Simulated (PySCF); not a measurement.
Run record: EPR job, `N#C[C](F)F` (difluorocyanomethyl).

Computed with UKS B3LYP, IGLO-III on C F N, non-relativistic, mean-field spin-orbit, GIAO (PySCF 2.14.0). Geometry: PBE0-D3(BJ)/def2-SVP. A driver script takes a list of jobs; this job's settings line and coordinates (Å) are shown.

Input:
```
{"job": {"kind": "epr"}, "charge": 0, "multiplicity": 2}
N      2.051555    -0.020137     0.002331
C      0.879163    -0.008123    -0.002753
C     -0.499408     0.006316    -0.007962
F     -1.195559     1.106874    -0.016328
F     -1.218512    -1.079221    -0.009658
```

Output:
```
UKS, coarse grid
  cycle   1  E = -330.55718633  |g| = 5.89e-01
  cycle   2  E = -329.96270936  |g| = 1.32e+00
  cycle   3  E = -330.67858612  |g| = 2.26e-01
  cycle   4  E = -330.69530584  |g| = 8.76e-02
  cycle   5  E = -330.69872204  |g| = 9.84e-03
  cycle   6  E = -330.69882525  |g| = 5.08e-03
  cycle   7  E = -330.69885346  |g| = 3.24e-03
  cycle   8  E = -330.69886270  |g| = 8.09e-04
UKS, final grid
  cycle   1  E = -330.69886316  |g| = 5.29e-04
  cycle   2  E = -330.69886381  |g| = 4.78e-04
  cycle   3  E = -330.69886399  |g| = 3.86e-04
  cycle   4  E = -330.69886420  |g| = 3.38e-04
  cycle   5  E = -330.69886429  |g| = 6.38e-05
  cycle   6  E = -330.69886429  |g| = 1.71e-05
E = -330.69886429 Eh   <S^2> = 0.7650 (exact 0.7500)
g shifts (ppm)      1          2          3
  rmc          -258       -258       -258
  gc            -20         52         51
  oz_so         -65       1901       3361
  total        -343       1695       3154
hyperfine (MHz)  atom isotope    a_iso     a_fc   dipolar eigenvalues
    0   14N       9.94       9.94    -19.44    -14.59     34.04
    1   13C     -69.77     -69.77    -17.97     -3.02     21.00
    2   13C      67.55      67.55    -71.05    -70.64    141.69
    3   19F     112.48     112.48   -211.87   -178.83    390.69
    4   19F     112.50     112.50   -211.92   -178.91    390.82
```

rmc, gc and oz_so are the mass-correction, gauge-correction and orbital-Zeeman/spin–orbit parts of the g shift along its three principal axes; a_iso is the isotropic hyperfine coupling and a_fc its Fermi-contact part. The program numbers atoms from 0.

Question: How far is ⟨S²⟩ from the pure-spin value?

Answer: S = 0.5 gives S(S+1) = 0.75; the run has 0.7650, 0.0150 more.

Question: Get g_iso from the total shifts.

Answer: Their mean is 1502 ppm; added to g_e = 2.002319 it gives 2.00382.

Summary of the converged run: ⟨S²⟩ 0.765; g_iso 2.0038.

Isolated species at its PBE0-D3(BJ)/def2-SVP geometry, gas phase.

The run took 9.4 s on one thread of an x86-64 server, shared host.
Labels such as C1 count atoms from 1, the log's own numbers from 0.
